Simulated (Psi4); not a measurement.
# SiO (SMILES O=[Si]) at TPSSh/def2-TZVPPD, part 2 of 2

Psi4 1.11. Earlier steps stand in the parts before.

**3. The doublet cation: energy and forces at UTPSSh/def2-TZVPPD**

Input file osi.json:

```json
{
 "schema_name": "qcschema_input",
 "schema_version": 1,
 "molecule": {
  "schema_name": "qcschema_molecule",
  "schema_version": 2,
  "symbols": ["O", "Si"],
  "geometry": [-1.21074753, 0.4374716, -0.61227126, 1.21074753, -0.4374716, 0.61227126],
  "molecular_charge": 1,
  "molecular_multiplicity": 2,
  "fix_symmetry": "c1",
  "fix_com": true,
  "fix_orientation": true
 },
 "driver": "gradient",
 "model": {
  "method": "tpssh",
  "basis": "def2-TZVPPD"
 },
 "keywords": {
  "reference": "uks",
  "puream": true,
  "e_convergence": 1e-09,
  "d_convergence": 1e-08,
  "scf_type": "pk",
  "dft_radial_points": 99,
  "dft_spherical_points": 590,
  "maxiter": 100,
  "scf_properties": ["QUADRUPOLE", "MAYER_INDICES", "MULLIKEN_CHARGES"]
 }
}
```

The run is started by

```console
$ psi4 --qcschema osi.json -n 1 --memory 1600MB
```

stdout:

```text
Psi4 1.11 release

gradient() will perform analytic gradient computation.

   => Loading Basis Set <=

    Name: DEF2-TZVPPD
    Role: ORBITAL
    Keyword: BASIS

         ---------------------------------------------------------
                                   SCF
                              UKS Reference
                        1 Threads,   1525 MiB Core
         ---------------------------------------------------------

  ==> Geometry <==

    Molecular point group: c1
    Full point group: C_inf_v

    Geometry (in Bohr), charge = 1, multiplicity = 2:

       Center              X                  Y                   Z               Mass
    ------------   -----------------  -----------------  -----------------  -----------------
         O           -1.210747530000     0.437471600000    -0.612271260000    15.994914619570
         SI           1.210747530000    -0.437471600000     0.612271260000    27.976926534650

  Running in c1 symmetry.

  Rotational constants: A = ************  B =      0.67369  C =      0.67369 [cm^-1]
  Rotational constants: A = ************  B =  20196.72127  C =  20196.72127 [MHz]
  Nuclear repulsion =   39.283332356482084

  Charge       = 1
  Multiplicity = 2
  Electrons    = 21
  Nalpha       = 11
  Nbeta        = 10

  ==> Algorithm <==

  SCF Algorithm Type is PK.
  DIIS enabled.
  MOM disabled.
  Fractional occupation disabled.
  Guess Type is SAD.
  Energy threshold   = 1.00e-09
  Density threshold  = 1.00e-08
  Integral threshold = 1.00e-12

  ==> Primary Basis <==

  Basis Set: DEF2-TZVPPD
    Blend: DEF2-TZVPPD
    Number of shells: 30
    Number of basis functions: 88
    Number of Cartesian functions: 101
    Spherical Harmonics?: true
    Max angular momentum: 3

  ==> DFT Potential <==

   => LibXC <=

    Version 7.1.2

   => Composite Functional: TPSSH <=

    TPSSh Hyb-GGA Exchange-Correlation Functional

    Deriv               =              1
    GGA                 =           TRUE
    Meta                =           TRUE

    Exchange Hybrid     =           TRUE
    MP2 Hybrid          =          FALSE

   => Exchange Functionals <=

    0.9000   Tao, Perdew, Staroverov & Scuseria

   => Exact (HF) Exchange <=

    0.1000               HF

   => Correlation Functionals <=

    1.0000   Tao, Perdew, Staroverov & Scuseria

   => LibXC Density Thresholds  <==

    XC_HYB_MGGA_XC_TPSSH:  1.00E-15

   => Molecular Quadrature <=

    Radial Scheme          =       TREUTLER
    Pruning Scheme         =           NONE
    Nuclear Scheme         =       TREUTLER

    Blocking Scheme        =         OCTREE
    BS radius alpha        =              1
    Pruning alpha          =              1
    Radial Points          =             99
    Spherical Points       =            590
    Total Points           =         113630
    Total Blocks           =            928
    Max Points             =            256
    Max Functions          =             87
    Weights Tolerance      =       1.00E-15

  ==> Integral Setup <==

  Using in-core PK algorithm.
   Calculation information:
      Number of atoms:                   2
      Number of AO shells:              30
      Number of primitives:             52
      Number of atomic orbitals:       101
      Number of basis functions:        88

      Integral cutoff                 1.00e-12
      Number of threads:                 1

  Performing in-core PK
  Using 15338972 doubles for integral storage.
  We computed 106460 shell quartets total.
  Whereas there are 108345 unique shell quartets.

  ==> DiskJK: Disk-Based J/K Matrices <==

    J tasked:                  Yes
    K tasked:                  Yes
    wK tasked:                  No
    Memory [MiB]:              500
    Schwarz Cutoff:          1E-12

  Cached 100.0% of DFT collocation blocks in 0.628 [GiB].

  Minimum eigenvalue in the overlap matrix is 5.3048614674E-04.
  Reciprocal condition number of the overlap matrix is 1.0148901101E-04.
    Using symmetric orthogonalization.

  ==> Pre-Iterations <==

  SCF Guess: Superposition of Atomic Densities via on-the-fly atomic UHF (no occupation information).

   -------------------------
    Irrep   Nso     Nmo
   -------------------------
     A         88      88
   -------------------------
    Total      88      88
   -------------------------

  ==> Iterations <==

                        Total Energy        Delta E     RMS |[F,P]|

   @UKS iter SAD:  -364.21834066623018   -3.64218e+02   0.00000e+00
   @UKS iter   1:  -363.98879305989880    2.29548e-01   1.03057e-02 DIIS/ADIIS
   @UKS iter   2:  -357.73729404648242    6.25150e+00   3.04791e-02 DIIS/ADIIS
   @UKS iter   3:  -364.32702278682228   -6.58973e+00   3.48706e-03 DIIS/ADIIS
   @UKS iter   4:  -364.34340431490796   -1.63815e-02   1.96068e-03 DIIS/ADIIS
   @UKS iter   5:  -364.35018278682065   -6.77847e-03   1.45878e-03 DIIS/ADIIS
   @UKS iter   6:  -364.35757922999380   -7.39644e-03   3.03511e-04 DIIS/ADIIS
   @UKS iter   7:  -364.35791259179433   -3.33362e-04   4.68963e-05 DIIS
   @UKS iter   8:  -364.35792260865338   -1.00169e-05   3.33690e-05 DIIS
   @UKS iter   9:  -364.35792836297497   -5.75432e-06   4.40176e-06 DIIS
   @UKS iter  10:  -364.35792860888245   -2.45907e-07   3.17238e-06 DIIS
   @UKS iter  11:  -364.35792868434197   -7.54595e-08   5.33736e-07 DIIS
   @UKS iter  12:  -364.35792868923454   -4.89257e-09   2.34234e-07 DIIS
   @UKS iter  13:  -364.35792868953797   -3.03430e-10   1.40861e-08 DIIS
   @UKS iter  14:  -364.35792868953985   -1.87583e-12   2.01714e-09 DIIS
  Energy and wave function converged.

  ==> Post-Iterations <==

   Electrons on quadrature grid:
      Nalpha   =   10.9999999911 ; deviation = -8.857e-09
      Nbeta    =    9.9999999937 ; deviation = -6.299e-09
      Ntotal   =   20.9999999848 ; deviation = -1.516e-08

   @Spin Contamination Metric:   9.115994921E-03
   @S^2 Expected:                7.500000000E-01
   @S^2 Observed:                7.591159949E-01
   @S   Expected:                5.000000000E-01
   @S   Observed:                5.000000000E-01

    Orbital Energies [Eh]
    ---------------------

    Alpha Occupied:

       1A    -66.397261     2A    -19.397855     3A     -5.618782
       4A     -3.966190     5A     -3.966190     6A     -3.965958
       7A     -1.267471     8A     -0.767906     9A     -0.646634
      10A     -0.635099    11A     -0.635099

    Alpha Virtual:

      12A     -0.383274    13A     -0.383274    14A     -0.255187
      15A     -0.149352    16A     -0.120505    17A     -0.120505
      18A     -0.078978    19A     -0.078978    20A     -0.070098
      21A     -0.067531    22A     -0.067531    23A     -0.026139
      24A      0.045343    25A      0.054203    26A      0.054203
      27A      0.068352    28A      0.068352    29A      0.069216
      30A      0.123298    31A      0.123298    32A      0.188451
      33A      0.210284    34A      0.210284    35A      0.309920
      36A      0.309920    37A      0.343125    38A      0.396372
      39A      0.498079    40A      0.498079    41A      0.572950
      42A      0.685879    43A      0.694200    44A      0.694200
      45A      0.695600    46A      0.695600    47A      0.714806
      48A      0.714806    49A      0.799657    50A      0.799658
      51A      0.807509    52A      0.897415    53A      0.897415
      54A      1.123444    55A      1.178205    56A      1.178205
      57A      1.308638    58A      1.465590    59A      1.465590
      60A      1.786586    61A      1.786586    62A      1.971205
      63A      2.475791    64A      2.475791    65A      2.715610
      66A      3.399059    67A      3.956410    68A      3.956411
      69A      4.028043    70A      4.028043    71A      4.199939
      72A      4.870457    73A      4.870457    74A      4.920907
      75A      4.920907    76A      5.035648    77A      5.035648
      78A      5.117473    79A      5.768370    80A      5.768370
      81A      6.078961    82A      6.078972    83A      6.223752
      84A      6.313771    85A      6.313771    86A      6.583633
      87A     10.899186    88A     43.366151

    Beta Occupied:

       1A    -66.394276     2A    -19.383344     3A     -5.615438
       4A     -3.964176     5A     -3.964176     6A     -3.957778
       7A     -1.230558     8A     -0.700656     9A     -0.625653
      10A     -0.625653

    Beta Virtual:

      11A     -0.534312    12A     -0.355276    13A     -0.355276
      14A     -0.224302    15A     -0.137626    16A     -0.113088
      17A     -0.113088    18A     -0.072472    19A     -0.072472
      20A     -0.060213    21A     -0.059446    22A     -0.059446
      23A     -0.011572    24A      0.052823    25A      0.071389
      26A      0.071389    27A      0.075855    28A      0.075855
      29A      0.085542    30A      0.131021    31A      0.131021
      32A      0.196680    33A      0.215100    34A      0.215100
      35A      0.316714    36A      0.316714    37A      0.363775
      38A      0.407631    39A      0.505881    40A      0.505881
      41A      0.590336    42A      0.702863    43A      0.705158
      44A      0.705158    45A      0.711032    46A      0.711032
      47A      0.719705    48A      0.719705    49A      0.819154
      50A      0.819154    51A      0.832933    52A      0.918068
      53A      0.918068    54A      1.143069    55A      1.189907
      56A      1.189907    57A      1.323850    58A      1.471758
      59A      1.471759    60A      1.813451    61A      1.813451
      62A      2.010580    63A      2.491221    64A      2.491221
      65A      2.758066    66A      3.426565    67A      3.959671
      68A      3.959673    69A      4.034539    70A      4.034539
      71A      4.207904    72A      4.885682    73A      4.885682
      74A      4.945837    75A      4.945839    76A      5.067937
      77A      5.067937    78A      5.157277    79A      5.774235
      80A      5.774235    81A      6.099168    82A      6.099174
      83A      6.236425    84A      6.368264    85A      6.368264
      86A      6.646182    87A     10.905967    88A     43.383588

    Final Occupation by Irrep:
              A
    DOCC [    10 ]
    SOCC [     1 ]
    NA   [    11 ]
    NB   [    10 ]

  @UKS Final Energy:  -364.35792868953985

   => Energetics <=

    Nuclear Repulsion Energy =             39.2833323564820844
    One-Electron Energy =                -575.5897531599604235
    Two-Electron Energy =                 198.2936206988395895
    DFT Exchange-Correlation Energy =     -26.3451285849011150
    Empirical Dispersion Energy =           0.0000000000000000
    VV10 Nonlocal Energy =                  0.0000000000000000
    Total Energy =                       -364.3579286895397900

  UHF NO Occupations:
  HONO-2 :    9  A 1.9998289
  HONO-1 :   10  A 1.9959445
  HONO-0 :   11  A 1.0000000
  LUNO+0 :   12  A 0.0040555
  LUNO+1 :   13  A 0.0001711
  LUNO+2 :   14  A 0.0001686
  LUNO+3 :   15  A 0.0001686

Computation Completed

Properties will be evaluated at   0.000000,   0.000000,   0.000000 [a0]

Properties computed using the SCF density matrix

 Multipole Moments:

 ------------------------------------------------------------------------------------
     Multipole            Electronic (a.u.)      Nuclear  (a.u.)        Total (a.u.)
 ------------------------------------------------------------------------------------

 L = 1.  Multiply by 2.5417464519 to convert [e a0] to [Debye]
 Dipole X            :         -5.4755839            7.2644852            1.7889013
 Dipole Y            :          1.9784574           -2.6248296           -0.6463722
 Dipole Z            :         -2.7689857            3.6736276            0.9046418
 Magnitude           :                                                    2.1062625

 L = 2.  Multiply by 1.3450342976 to convert [e a0^2] to [Debye ang]
 Quadrupole XX       :        -39.7222259           32.2500108           -7.4722151
 Quadrupole XY       :         10.9154459          -11.6526885           -0.7372426
 Quadrupole XZ       :        -15.2769089           16.3087301            1.0318212
 Quadrupole YY       :        -13.4566174            4.2103908           -9.2462266
 Quadrupole YZ       :          5.5199070           -5.8927283           -0.3728213
 Quadrupole ZZ       :        -17.2380951            8.2472741           -8.9908210
 Traceless XX        :        -16.2499131           17.3474522            1.0975391
 Traceless YY        :         10.0156954          -10.6921678           -0.6764724
 Traceless ZZ        :          6.2342177           -6.6552845           -0.4210667

 ------------------------------------------------------------------------------------
  Mulliken Charges: (a.u.)
   Center  Symbol    Alpha    Beta     Spin     Total
       1     O     4.30296  3.75657  0.54639 -0.05952
       2    SI     6.69704  6.24343  0.45361  1.05952

   Total alpha = 11.00000, Total beta = 10.00000, Total charge =  1.00000

  Mayer Bond Indices:

  Total Bond Index:
  Irrep: 1 Size: 2 x 2

                 1                   2

    1     0.00000000000000     2.37550711029744
    2     2.37550711029744     0.00000000000000

  Alpha Contribution:
  Irrep: 1 Size: 2 x 2

                 1                   2

    1     0.00000000000000     1.15656355152017
    2     1.15656355152017     0.00000000000000

  Beta Contribution:
  Irrep: 1 Size: 2 x 2

                 1                   2

    1     0.00000000000000     1.21894355877727
    2     1.21894355877727     0.00000000000000

  Atomic Valences:

 #  #
 Irrep: 1
      1:    2.375507110297436
      2:    2.375507110297436

	total time  =         23 seconds =       0.38 minutes

         ------------------------------------------------------------
                                   SCF GRAD
         ------------------------------------------------------------

  ==> Geometry <==

    Molecular point group: c1
    Full point group: C_inf_v

    Geometry (in Bohr), charge = 1, multiplicity = 2:

       Center              X                  Y                   Z               Mass
    ------------   -----------------  -----------------  -----------------  -----------------
         O           -1.210747530000     0.437471600000    -0.612271260000    15.994914619570
         SI           1.210747530000    -0.437471600000     0.612271260000    27.976926534650

  Nuclear repulsion =   39.283332356482084

  ==> Basis Set <==

  Basis Set: DEF2-TZVPPD
    Blend: DEF2-TZVPPD
    Number of shells: 30
    Number of basis functions: 88
    Number of Cartesian functions: 101
    Spherical Harmonics?: true
    Max angular momentum: 3

  ==> DirectJKGrad: Integral-Direct SCF Gradients <==

    Gradient:                    1
    J tasked:                  Yes
    K tasked:                  Yes
    wK tasked:                  No
    Integrals threads:           1
    Schwarz Cutoff:          1E-12

  ==> DFT Potential <==

   => LibXC <=

    Version 7.1.2

   => Composite Functional: TPSSH <=

    TPSSh Hyb-GGA Exchange-Correlation Functional

    Deriv               =              1
    GGA                 =           TRUE
    Meta                =           TRUE

    Exchange Hybrid     =           TRUE
    MP2 Hybrid          =          FALSE

   => Exchange Functionals <=

    0.9000   Tao, Perdew, Staroverov & Scuseria

   => Exact (HF) Exchange <=

    0.1000               HF

   => Correlation Functionals <=

    1.0000   Tao, Perdew, Staroverov & Scuseria

   => LibXC Density Thresholds  <==

    XC_HYB_MGGA_XC_TPSSH:  1.00E-15

   => Molecular Quadrature <=

    Radial Scheme          =       TREUTLER
    Pruning Scheme         =           NONE
    Nuclear Scheme         =       TREUTLER

    Blocking Scheme        =         OCTREE
    BS radius alpha        =              1
    Pruning alpha          =              1
    Radial Points          =             99
    Spherical Points       =            590
    Total Points           =         113630
    Total Blocks           =            928
    Max Points             =            256
    Max Functions          =             87
    Weights Tolerance      =       1.00E-15

  -Total Gradient:
     Atom            X                  Y                   Z
    ------   -----------------  -----------------  -----------------
       1        0.010202013225    -0.003686227686     0.005159126343
       2       -0.010204017397     0.003686951838    -0.005160139845

	total time  =          4 seconds =       0.07 minutes

    Psi4 run time: 0:00:27.73
```

The result, in JSON:

```text
{
 "driver": "gradient",
 "model": {
  "method": "tpssh",
  "basis": "def2-TZVPPD"
 },
 "success": true,
 "return_result": [0.010202013224824225, -0.003686227685838983, 0.005159126343085851, -0.01020401739656751, 0.0036869518384758104, -0.0051601398446324],
 "properties": {
  "calcinfo_nbasis": 88,
  "calcinfo_nmo": 88,
  "calcinfo_nalpha": 11,
  "calcinfo_nbeta": 10,
  "calcinfo_natom": 2,
  "nuclear_repulsion_energy": 39.283332356482084,
  "return_energy": -364.35792868953985,
  "return_gradient": [0.010202013224824225, -0.003686227685838983, 0.005159126343085851, -0.01020401739656751, 0.0036869518384758104, -0.0051601398446324],
  "scf_one_electron_energy": -575.5897531599604,
  "scf_two_electron_energy": 198.2936206988396,
  "scf_xc_energy": -26.345128584901115,
  "scf_dipole_moment": [1.7889012801931337, -0.6463721658098869, 0.9046418146730284],
  "scf_total_energy": -364.35792868953985,
  "scf_total_gradient": [0.010202013224824225, -0.003686227685838983, 0.005159126343085851, -0.01020401739656751, 0.0036869518384758104, -0.0051601398446324],
  "scf_iterations": 14
 }
}
```

Run time: 29 s. Hardware: 1 thread of Intel Xeon Platinum 8223CL at 3.00GHz (Skylake/Cascade Lake), shared host; peak memory 0.97 GiB.

**4. Outcome**

The summary covers parts 1 to 2.

At TPSSh/def2-TZVPPD:

| quantity | value |
| --- | --- |
| singlet SiO: total energy | -364.77428 Eh |
| singlet SiO: dipole moment | 2.96 D |
| singlet SiO: HOMO energy | -8.12 eV |
| singlet SiO: LUMO energy | -2.46 eV |
| singlet SiO: HOMO–LUMO gap | 5.66 eV |
| doublet cation: total energy | -364.35793 Eh |
| doublet cation: HOMO energy (highest over α and β) | -17.02 eV |
| doublet cation: LUMO energy (lowest over α and β) | -14.54 eV |
| doublet cation: ⟨S²⟩ | 0.759 |
| doublet cation: largest force on an atom | 0.618 eV/Å |
| vertical ionisation energy (to the doublet cation) | 11.330 eV |

What this shows: The vertical ionisation energy comes to 11.33 eV (1093 kJ/mol). −ε(HOMO) before ionisation, 8.12 eV, is 3.21 eV below this ionisation energy.
